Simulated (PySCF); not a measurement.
Gas-phase reaction: Al2H6 + C4H8 (1-butene) → 2 AlH(CH3)2

Computed with PySCF and rigid-rotor harmonic-oscillator thermochemistry at 1 bar. † marks an energy on the PBE0/def2-TZVP geometry and frequencies; other levels use their own. MP2 freezes the core. 6-31G* has spherical d functions here. All species are closed-shell singlets. Al2H6, AlH(CH3)2: computed as isolated molecules; such fragments, hydroxides, amides, oligomers or adducts are transient or little studied in the gas. MP2 isn't extrapolated to the basis-set limit.

```csv
level,"ΔH°(298 K), kJ"
HF/6-31G*,-94
M06-2X/def2-TZVP†,…
MP2/def2-TZVPP†,…
PBE/def2-TZVP†,-113
PBE0/def2-QZVP†,-120
PBE0/def2-SVP†,…
PBE0/def2-TZVP,…
LDA/def2-TZVP†,-101
```

**Question.** What belongs in the gaps?

**Answer.** 
- M06-2X/def2-TZVP†, ΔH°(298 K), kJ: -128
- MP2/def2-TZVPP†, ΔH°(298 K), kJ: -120
- PBE0/def2-SVP†, ΔH°(298 K), kJ: -103
- PBE0/def2-TZVP, ΔH°(298 K), kJ: -115
